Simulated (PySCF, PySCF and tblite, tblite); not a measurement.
**C₂H₄O₃S: conformers and averaged spectra**

Which conformers does C₂H₄O₃S (`C=CS(=O)(=O)O`) populate, and what do their averaged NMR parameters look like?

Programs: PySCF 2.14.0 with density-fitted response routines of our own, and tblite 0.8.0. All values are computed, except where a source is named. Atoms count from 0 throughout.

### 1 The molecule as given

10 atoms, charge 0, multiplicity 1; geometry from: MMFF94s geometry.

Bonds of the start (Å): C0–C1 1.32, C0–H6 1.09, C0–H7 1.08, C1–H8 1.09, C1–S2 1.74, O5–H9 0.98, S2–O3 1.43, S2–O4 1.45, S2–O5 1.61.

### 2 GFN2-xTB relaxation, conformer 1

What the job is given:

```
{"job": {"xc": "GFN2-xTB", "basis": "xTB", "kind": "relax"}, "charge": 0, "multiplicity": 1}
C     -1.644400    -0.100100    -0.328500
C     -0.629400    -0.047600     0.520700
S      0.950100     0.450800     0.002600
O      1.895400     0.302600     1.064800
O      0.853100     1.678300    -0.754100
O      1.271500    -0.733200    -1.042400
H     -2.637400    -0.407000    -0.002100
H     -1.529500     0.183600    -1.368500
H     -0.723500    -0.321600     1.573300
H      2.202800    -1.001200    -0.884100
```

The run is started by

```bash
$ OMP_NUM_THREADS=1 python ens_run.py task.json out
```

One launch serves the whole session.

Output:

```text
step      E/eV     max force
  0    -590.96339    1.643
  1    -591.00908    1.232
  2    -591.02341    0.388
  3    -591.02866    0.237
  4    -591.03392    0.215
  5    -591.03704    0.165
  6    -591.03832    0.121
  7    -591.03948    0.124
  8    -591.04046    0.124
  9    -591.04136    0.117
 10    -591.04208    0.074
 11    -591.04262    0.070
 12    -591.04320    0.091
 13    -591.04402    0.103
 14    -591.04499    0.089
 15    -591.04593    0.079
 16    -591.04666    0.063
 17    -591.04730    0.080
 18    -591.04798    0.097
 19    -591.04875    0.102
 20    -591.04950    0.082
 21    -591.05010    0.064
 22    -591.05059    0.065
 23    -591.05109    0.060
 24    -591.05161    0.066
 25    -591.05198    0.044
 26    -591.05220    0.039
 27    -591.05220    0.039
 28    -591.05229    0.033
 29    -591.05267    0.047
 30    -591.05280    0.046
 31    -591.05305    0.066
 32    -591.05355    0.085
 33    -591.05403    0.085
 34    -591.05467    0.071
 35    -591.05512    0.068
 36    -591.05546    0.068
 37    -591.05581    0.069
 38    -591.05649    0.082
 39    -591.05742    0.110
 40    -591.05825    0.093
 41    -591.05884    0.077
 42    -591.05932    0.072
 43    -591.05980    0.075
 44    -591.06026    0.080
 45    -591.06067    0.074
 46    -591.06106    0.111
 47    -591.06160    0.085
 48    -591.06246    0.092
 49    -591.06322    0.078
 50    -591.06377    0.076
 51    -591.06457    0.093
 52    -591.06585    0.153
 53    -591.06776    0.212
 54    -591.06994    0.195
 55    -591.07094    0.256
 56    -591.07103    0.118
 57    -591.07252    0.060
 58    -591.07280    0.063
 59    -591.07323    0.058
 60    -591.07351    0.055
 61    -591.07403    0.070
 62    -591.07465    0.083
 63    -591.07533    0.076
 64    -591.07573    0.055
 65    -591.07594    0.039
 66    -591.07611    0.042
 67    -591.07629    0.061
 68    -591.07646    0.043
 69    -591.07666    0.045
 70    -591.07688    0.055
 71    -591.07727    0.074
 72    -591.07783    0.077
 73    -591.07842    0.073
 74    -591.07872    0.055
 75    -591.07901    0.051
 76    -591.07930    0.068
 77    -591.07960    0.066
 78    -591.07983    0.050
 79    -591.08002    0.034
 80    -591.08015    0.077
 81    -591.08034    0.049
 82    -591.08061    0.050
 83    -591.08101    0.050
 84    -591.08126    0.058
 85    -591.08148    0.045
 86    -591.08169    0.047
 87    -591.08182    0.029
 88    -591.08194    0.023
 89    -591.08203    0.012
 90    -591.08204    0.012
 91    -591.08206    0.012
 92    -591.08208    0.013
 93    -591.08210    0.013
 94    -591.08213    0.012
 95    -591.08215    0.011
 96    -591.08216    0.011
 97    -591.08217    0.012
 98    -591.08217    0.009
 99    -591.08218    0.005
100    -591.08218    0.003
```

Hardware: 1 thread of Arm Neoverse V1, shared host.

Gain 0.119 eV; displacement 0.41 Å root mean square.

GFN2-xTB relaxation, conformer 2:

What the job is given:

```
{"job": {"xc": "GFN2-xTB", "basis": "xTB", "kind": "relax"}, "charge": 0, "multiplicity": 1}
C      1.750000     0.032500    -0.150600
C      0.601000    -0.083300     0.540900
S     -0.896700     0.398000    -0.125300
O     -0.912400     0.253500    -1.575700
O     -1.363000     1.614400     0.514200
O     -1.834400    -0.800700     0.418500
H      2.692400    -0.258900     0.277900
H      1.759900     0.437400    -1.157400
H      0.594200    -0.476700     1.560900
H     -2.382200    -1.111600    -0.325900
```

Output:

```text
step      E/eV     max force
  0    -590.88242    3.095
  1    -590.98469    2.051
  2    -591.01846    0.660
  3    -591.02705    0.376
  4    -591.03362    0.231
  5    -591.03965    0.186
  6    -591.04090    0.102
  7    -591.04291    0.129
  8    -591.04433    0.136
  9    -591.04580    0.130
 10    -591.04692    0.083
 11    -591.04756    0.076
 12    -591.04803    0.069
 13    -591.04854    0.076
 14    -591.04912    0.063
 15    -591.04967    0.067
 16    -591.05005    0.050
 17    -591.05031    0.043
 18    -591.05061    0.061
 19    -591.05105    0.080
 20    -591.05164    0.113
 21    -591.05241    0.116
 22    -591.05340    0.094
 23    -591.05471    0.131
 24    -591.05608    0.125
 25    -591.05704    0.090
 26    -591.05751    0.069
 27    -591.05781    0.078
 28    -591.05824    0.087
 29    -591.05894    0.111
 30    -591.05987    0.106
 31    -591.06090    0.109
 32    -591.06196    0.109
 33    -591.06312    0.116
 34    -591.06451    0.139
 35    -591.06550    0.257
 36    -591.06705    0.111
 37    -591.06852    0.098
 38    -591.07090    0.164
 39    -591.07338    0.166
 40    -591.07614    0.163
 41    -591.07781    0.081
 42    -591.07873    0.096
 43    -591.07930    0.095
 44    -591.07992    0.088
 45    -591.08067    0.065
 46    -591.08131    0.047
 47    -591.08144    0.048
 48    -591.08157    0.032
 49    -591.08157    0.032
 50    -591.08163    0.031
 51    -591.08194    0.039
 52    -591.08202    0.046
 53    -591.08215    0.049
 54    -591.08236    0.031
 55    -591.08243    0.027
 56    -591.08251    0.029
 57    -591.08256    0.028
 58    -591.08261    0.033
 59    -591.08267    0.027
 60    -591.08271    0.018
 61    -591.08273    0.011
 62    -591.08274    0.010
 63    -591.08275    0.009
 64    -591.08276    0.011
 65    -591.08277    0.007
 66    -591.08277    0.007
 67    -591.08278    0.007
 68    -591.08278    0.007
 69    -591.08279    0.007
 70    -591.08280    0.008
 71    -591.08280    0.007
 72    -591.08281    0.006
 73    -591.08282    0.009
 74    -591.08283    0.012
 75    -591.08285    0.014
 76    -591.08287    0.017
 77    -591.08289    0.014
 78    -591.08291    0.012
 79    -591.08293    0.014
 80    -591.08294    0.009
 81    -591.08295    0.007
 82    -591.08295    0.006
 83    -591.08296    0.007
 84    -591.08296    0.009
 85    -591.08297    0.007
 86    -591.08297    0.005
 87    -591.08297    0.004
```

Hardware: 1 thread of Arm Neoverse V1, shared host.

Gain 0.201 eV; displacement 0.36 Å root mean square.

### 3 Shieldings, conformer 1: PBE0/pcSseg-1 in chloroform

What the job is given:

```
{"job": {"xc": "PBE0", "basis": "pcSseg-1", "solvent": "chloroform", "kind": "nmr", "pop": true}, "charge": 0, "multiplicity": 1}
C     -1.720073     0.077133    -0.236277
C     -0.629136    -0.250493     0.413461
S      0.917551     0.438231    -0.134470
O      1.778356     0.689422     0.981957
O      0.683295     1.471248    -1.086325
O      1.530446    -0.850561    -0.901380
H     -2.697643    -0.300233     0.018119
H     -1.644716     0.760822    -1.065686
H     -0.549066    -0.907999     1.258491
H      2.339870    -1.122917    -0.466122
```

Output:

```text
coarse grid: 9536 points
cycle   1  E = -701.5663738486  dE =  1.678e+00  |g| = 1.193e+00  |ddm| = 3.197e+00
cycle   2  E = -701.1412611418  dE =  4.251e-01  |g| = 1.956e+00  |ddm| = 2.205e+00
cycle   3  E = -701.8057377126  dE = -6.645e-01  |g| = 1.980e-01  |ddm| = 1.514e+00
cycle   4  E = -701.8128725316  dE = -7.135e-03  |g| = 7.685e-02  |ddm| = 1.806e-01
cycle   5  E = -701.8138972084  dE = -1.025e-03  |g| = 1.975e-02  |ddm| = 5.342e-02
cycle   6  E = -701.8139839889  dE = -8.678e-05  |g| = 3.672e-03  |ddm| = 1.612e-02
cycle   7  E = -701.8139862812  dE = -2.292e-06  |g| = 1.745e-03  |ddm| = 3.746e-03
final grid: 89280 points
cycle   8  E = -701.8826417487  dE = -1.822e-05  |g| = 1.044e-02  |ddm| = 2.116e-02
cycle   9  E = -701.8826218404  dE =  1.991e-05  |g| = 1.457e-02  |ddm| = 1.848e-02
cycle  10  E = -701.8826623089  dE = -4.047e-05  |g| = 1.872e-03  |ddm| = 1.112e-02
cycle  11  E = -701.8826629602  dE = -6.513e-07  |g| = 2.883e-04  |ddm| = 1.485e-03
cycle  12  E = -701.8826629730  dE = -1.273e-08  |g| = 1.318e-04  |ddm| = 2.496e-04
cycle  13  E = -701.8826629760  dE = -3.052e-09  |g| = 2.442e-05  |ddm| = 9.761e-05
cycle  14  E = -701.8826629761  dE = -1.016e-10  |g| = 1.045e-05  |ddm| = 2.181e-05
converged SCF energy = -701.8826629761

GIAO shielding tensors (ppm)
atom      isotropic    diamagn.    paramagn.     s11        s22        s33       span
  0 C       47.517     255.151    -207.634    -74.522     41.494    175.578    250.099
  1 C       42.599     263.240    -220.641    -56.679     69.790    114.685    171.363
  2 S      192.291    1051.095    -858.804     49.135    164.684    363.054    313.920
  3 O      117.680     400.415    -282.735     74.474    121.309    157.256     82.782
  4 O      128.215     400.457    -272.243     84.050    131.441    169.154     85.104
  5 O      125.394     395.139    -269.745     43.880     50.328    281.973    238.092
  6 H       24.886      28.673      -3.787     22.450     24.552     27.656      5.207
  7 H       24.862      30.819      -5.958     20.933     23.772     29.879      8.946
  8 H       24.980      31.794      -6.814     23.646     24.035     27.259      3.613
  9 H       26.322      30.306      -3.984     21.399     21.911     35.657     14.258
```

It took 13 s on 1 thread of Arm Neoverse V1, shared host; peak memory 0.65 GiB.

This run: HOMO -8.79 eV, LUMO -1.08 eV; dipole 4.25 D.

Orbitals, density, ELF and potential are computed afterwards from the orbital file.

Frontier orbitals at PBE0/pcSseg-1, with the share of their density that lies nearest to each atom:

| orbital | energy (eV) | lies on |
| --- | --- | --- |
| HOMO | -8.79 | C0, C1 about 29 % each; O3, O4, O5 about 10 % each |
| LUMO | -1.08 | C0 33 %; C1 26 %; H6, H7 about 9 % each |

ELF in a plane through or near 4 of the atoms.

Values, 10 rows by 14 columns:
```
0.00 0.00 0.00 0.00 0.00 0.00 0.00 0.00 0.00 0.00 0.00 0.00 0.00 0.00
0.00 0.00 0.00 0.00 0.00 0.00 0.00 0.00 0.00 0.00 0.00 0.00 0.00 0.00
0.00 0.00 0.00 0.00 0.00 0.00 0.07 0.94 0.84 0.02 0.00 0.00 0.00 0.00
0.00 0.00 0.00 0.00 0.01 0.01 0.13 0.99 0.96 0.04 0.07 0.09 0.00 0.00
0.00 0.00 0.00 0.01 0.04 0.25 0.37 0.48 0.35 0.49 0.96 0.97 0.03 0.00
0.00 0.00 0.00 0.02 0.15 0.15 0.46 0.71 0.64 0.20 0.71 0.59 0.01 0.00
0.00 0.00 0.00 0.00 0.06 0.64 0.78 0.43 0.39 0.98 0.64 0.02 0.00 0.00
0.00 0.00 0.00 0.00 0.18 0.83 0.49 0.83 0.02 0.75 0.31 0.00 0.00 0.00
0.00 0.00 0.00 0.00 0.01 0.25 0.31 0.16 0.00 0.00 0.00 0.00 0.00 0.00
0.00 0.00 0.00 0.00 0.00 0.00 0.00 0.00 0.00 0.00 0.00 0.00 0.00 0.00
```
The map spans 10.6 Å across and 8.7 Å up, centred on the molecule. Atoms in the plane (x, y in Å): C1 (0.6, 0.6), S2 (-0.9, -0.4), O4 (-0.6, -1.8), H8 (0.5, 1.6).

log10 of the density (e/Å³) in the same plane.

Ten even steps from '0' (-4.0) to '9' (1.6):
```
0000000000000000000000000000
0000000000000000000000000000
0000000000000001000000000000
0000000000001222221000000000
0000000000113444432110000000
0000000112224556543222100000
0000002233334567654333221000
0000013444445677765554431000
0000123455666679776665442000
0000124556677778777776542100
0000124556799766777765432000
0000123456787665667654321000
0000012346777765566654221000
0000002345788865555543210000
0000001345778765444432100000
0000000234667654332221000000
0000000123444443210000000000
0000000001233321000000000000
0000000000011100000000000000
0000000000000000000000000000
```
The map spans 10.6 Å across and 8.7 Å up, centred on the molecule. Atoms in the plane (x, y in Å): C1 (0.6, 0.6), S2 (-0.9, -0.4), O4 (-0.6, -1.8), H8 (0.5, 1.6).

On the surface of density 0.002 e/bohr³ the electrostatic potential runs from -1.69 V near O4 to 2.91 V near H9.

### 4 Single-point energy, conformer 1: r2SCAN/def2-TZVP in chloroform

The job, as its differences from that of step 3:

```diff
@@ -1,2 +1,2 @@
-{"job": {"xc": "PBE0", "basis": "pcSseg-1", "solvent": "chloroform", "kind": "nmr", "pop": true}, "charge": 0, "multiplicity": 1}
+{"job": {"xc": "r2SCAN", "basis": "def2-TZVP", "solvent": "chloroform", "kind": "sp"}, "charge": 0, "multiplicity": 1}
 C     -1.720073     0.077133    -0.236277
```

Output:

```text
coarse grid: 42104 points
cycle   1  E = -702.1524924022  dE =  1.496e+00  |g| = 1.271e+00  |ddm| = 2.895e+00
cycle   2  E = -701.2819329688  dE =  8.706e-01  |g| = 2.540e+00  |ddm| = 2.231e+00
cycle   3  E = -702.4013549437  dE = -1.119e+00  |g| = 3.272e-01  |ddm| = 1.663e+00
cycle   4  E = -702.4212267700  dE = -1.987e-02  |g| = 1.434e-01  |ddm| = 3.078e-01
cycle   5  E = -702.4246842025  dE = -3.457e-03  |g| = 5.303e-02  |ddm| = 1.048e-01
cycle   6  E = -702.4253091238  dE = -6.249e-04  |g| = 8.185e-03  |ddm| = 3.634e-02
cycle   7  E = -702.4253188894  dE = -9.766e-06  |g| = 5.206e-03  |ddm| = 7.971e-03
cycle   8  E = -702.4253236928  dE = -4.803e-06  |g| = 1.574e-03  |ddm| = 4.067e-03
final grid: 89280 points
cycle   9  E = -702.4257440951  dE =  2.706e-07  |g| = 5.028e-03  |ddm| = 7.959e-03
cycle  10  E = -702.4257307359  dE =  1.336e-05  |g| = 9.929e-03  |ddm| = 8.885e-03
cycle  11  E = -702.4257480855  dE = -1.735e-05  |g| = 1.179e-03  |ddm| = 6.273e-03
cycle  12  E = -702.4257483368  dE = -2.513e-07  |g| = 2.802e-04  |ddm| = 9.027e-04
cycle  13  E = -702.4257483514  dE = -1.457e-08  |g| = 7.364e-05  |ddm| = 1.929e-04
cycle  14  E = -702.4257483525  dE = -1.114e-09  |g| = 1.368e-05  |ddm| = 6.436e-05
cycle  15  E = -702.4257483526  dE = -4.411e-11  |g| = 3.148e-06  |ddm| = 1.086e-05
converged SCF energy = -702.4257483526
```

It took 17 s on 1 thread of Arm Neoverse V1, shared host; peak memory 0.78 GiB.

Key values: HOMO -7.69 eV, LUMO -1.92 eV; dipole 4.22 D.

### 5 Shieldings, conformer 2: PBE0/pcSseg-1 in chloroform

What the job is given:

```
{"job": {"xc": "PBE0", "basis": "pcSseg-1", "solvent": "chloroform", "kind": "nmr", "pop": false}, "charge": 0, "multiplicity": 1}
C      1.643561    -0.145993    -0.176631
C      0.644136     0.064491     0.645971
S     -0.940200     0.499614    -0.038404
O     -0.851985     0.644975    -1.460346
O     -1.529619     1.535959     0.739475
O     -1.750811    -0.874970     0.236915
H      2.635478    -0.412032     0.151858
H      1.478473    -0.042628    -1.236661
H      0.660130     0.011361     1.717660
H     -1.980279    -1.276122    -0.602365
```

Output:

```text
coarse grid: 9536 points
cycle   1  E = -701.5667169991  dE =  1.679e+00  |g| = 1.192e+00  |ddm| = 3.196e+00
cycle   2  E = -701.1404505233  dE =  4.263e-01  |g| = 1.958e+00  |ddm| = 2.203e+00
cycle   3  E = -701.8059851957  dE = -6.655e-01  |g| = 1.971e-01  |ddm| = 1.514e+00
cycle   4  E = -701.8130522375  dE = -7.067e-03  |g| = 7.668e-02  |ddm| = 1.796e-01
cycle   5  E = -701.8140682925  dE = -1.016e-03  |g| = 1.959e-02  |ddm| = 5.266e-02
cycle   6  E = -701.8141541827  dE = -8.589e-05  |g| = 3.264e-03  |ddm| = 1.551e-02
cycle   7  E = -701.8141562577  dE = -2.075e-06  |g| = 1.238e-03  |ddm| = 3.385e-03
final grid: 89280 points
cycle   8  E = -701.8826585399  dE = -1.804e-05  |g| = 1.023e-02  |ddm| = 2.012e-02
cycle   9  E = -701.8826410623  dE =  1.748e-05  |g| = 1.391e-02  |ddm| = 1.804e-02
cycle  10  E = -701.8826786908  dE = -3.763e-05  |g| = 1.719e-03  |ddm| = 1.062e-02
cycle  11  E = -701.8826792518  dE = -5.610e-07  |g| = 2.700e-04  |ddm| = 1.387e-03
cycle  12  E = -701.8826792634  dE = -1.160e-08  |g| = 1.334e-04  |ddm| = 2.405e-04
cycle  13  E = -701.8826792667  dE = -3.273e-09  |g| = 2.270e-05  |ddm| = 9.553e-05
cycle  14  E = -701.8826792668  dE = -9.140e-11  |g| = 7.611e-06  |ddm| = 1.810e-05
converged SCF energy = -701.8826792668

GIAO shielding tensors (ppm)
atom      isotropic    diamagn.    paramagn.     s11        s22        s33       span
  0 C       50.677     255.656    -204.978    -69.108     44.655    176.484    245.592
  1 C       42.250     263.694    -221.444    -58.684     67.164    118.269    176.953
  2 S      192.257    1051.389    -859.132     48.510    166.265    361.996    313.486
  3 O      131.125     402.485    -271.360     79.339    144.137    169.898     90.559
  4 O      113.475     398.633    -285.158     80.977    109.806    149.643     68.666
  5 O      126.642     395.277    -268.634     33.767     63.117    283.042    249.275
  6 H       24.966      28.842      -3.876     22.675     24.556     27.668      4.993
  7 H       24.905      31.498      -6.593     21.123     23.814     29.777      8.654
  8 H       24.891      31.205      -6.313     23.545     23.895     27.234      3.689
  9 H       26.351      31.191      -4.840     21.071     22.237     35.744     14.673
```

Run time: 8.3 s. Hardware: 1 thread of Arm Neoverse V1, shared host; peak memory 0.68 GiB.

In short: HOMO -8.81 eV, LUMO -1.03 eV; dipole 4.68 D.

### 6 Single-point energy, conformer 2: r2SCAN/def2-TZVP in chloroform

The job, as its differences from that of step 5:

```diff
@@ -1,2 +1,2 @@
-{"job": {"xc": "PBE0", "basis": "pcSseg-1", "solvent": "chloroform", "kind": "nmr", "pop": false}, "charge": 0, "multiplicity": 1}
+{"job": {"xc": "r2SCAN", "basis": "def2-TZVP", "solvent": "chloroform", "kind": "sp"}, "charge": 0, "multiplicity": 1}
 C      1.643561    -0.145993    -0.176631
```

Output:

```text
coarse grid: 42104 points
cycle   1  E = -702.1527708357  dE =  1.497e+00  |g| = 1.270e+00  |ddm| = 2.898e+00
cycle   2  E = -701.2782254387  dE =  8.745e-01  |g| = 2.544e+00  |ddm| = 2.269e+00
cycle   3  E = -702.4012674142  dE = -1.123e+00  |g| = 3.283e-01  |ddm| = 1.718e+00
cycle   4  E = -702.4213184985  dE = -2.005e-02  |g| = 1.430e-01  |ddm| = 3.004e-01
cycle   5  E = -702.4247134625  dE = -3.395e-03  |g| = 5.299e-02  |ddm| = 1.036e-01
cycle   6  E = -702.4253346710  dE = -6.212e-04  |g| = 7.358e-03  |ddm| = 3.634e-02
cycle   7  E = -702.4253443861  dE = -9.715e-06  |g| = 3.467e-03  |ddm| = 6.680e-03
cycle   8  E = -702.4253469221  dE = -2.536e-06  |g| = 8.169e-04  |ddm| = 3.049e-03
final grid: 89280 points
cycle   9  E = -702.4257369339  dE = -1.287e-06  |g| = 3.529e-03  |ddm| = 6.476e-03
cycle  10  E = -702.4257311015  dE =  5.832e-06  |g| = 6.641e-03  |ddm| = 5.532e-03
cycle  11  E = -702.4257388015  dE = -7.700e-06  |g| = 7.191e-04  |ddm| = 3.968e-03
cycle  12  E = -702.4257388926  dE = -9.108e-08  |g| = 2.641e-04  |ddm| = 5.795e-04
cycle  13  E = -702.4257389048  dE = -1.220e-08  |g| = 6.227e-05  |ddm| = 1.802e-04
cycle  14  E = -702.4257389056  dE = -7.653e-10  |g| = 1.377e-05  |ddm| = 5.590e-05
converged SCF energy = -702.4257389056
```

Run time: 16 s. Hardware: 1 thread of Arm Neoverse V1, shared host; peak memory 0.79 GiB.

Key values: HOMO -7.73 eV, LUMO -1.88 eV; dipole 4.60 D.

[end of part 1 of 2]
